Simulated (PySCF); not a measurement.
Gas-phase reaction: 2 (CH₃)₂SiH₂ + C₄H₈ (1-butene) ⇌ 2 Si(CH₃)₄

Method: PySCF energies (xtb for GFN2) plus ideal-gas RRHO corrections (1 bar). S°(298 K) at PBE0/def2-TZVP differs from the NASA 1993 table for C₄H₈ (1-butene) (-15 J/mol/K); whether the harmonic model or the table's entry is off was not settled. † marks an energy on the PBE0/def2-TZVP geometry and frequencies; other levels use their own. MP2 freezes the core. 6-31G* has spherical d functions here. All species are closed-shell singlets. B3LYP is the form with VWN-RPA correlation. MP2 isn't extrapolated to the basis-set limit; its ΔH°(298 K) is -232.1 kJ in def2-SVP and -265.8 kJ in def2-TZVPP. The harmonic model lacks anharmonicity and excited electronic states, which grow with temperature; levels with a mode under 35 cm⁻¹ are left out. Internal rotation in (CH₃)₂SiH₂, C₄H₈ (1-butene), Si(CH₃)₄ is treated as a harmonic vibration of one conformer, which makes the entropy rough.

```
level               ΔE electronic, kJ  ΔH°(298 K), kJ  ΔS°(298 K), J/K  ΔG°(1800 K), kJ
------------------  -----------------  --------------  ---------------  ---------------
B3LYP/6-31G*                     -229            -210             -174               70
BLYP/def2-TZVP†                  -219            -201             -174               77
GFN2-xTB                          -47             -18             -154              239
HF/def2-TZVP†                    -215            -198             -174               80
M06-2X/def2-TZVP†                -274            -256             -174               22
MP2/def2-SVP†                    -250            -232             -174               46
MP2/def2-TZVPP†                  -283            -266             -174               12
PBE/def2-SVP                     -243            -225             -173               52
PBE0/def2-SVP†                   -257            -240             -174               38
LDA/def2-TZVP†                   -293            -275             -174                2
ωB97M-V/def2-TZVP†               -277            -260             -174               18
```
ΔH° is lowest at LDA/def2-TZVP† and highest at GFN2-xTB. No reference value is set beside these.
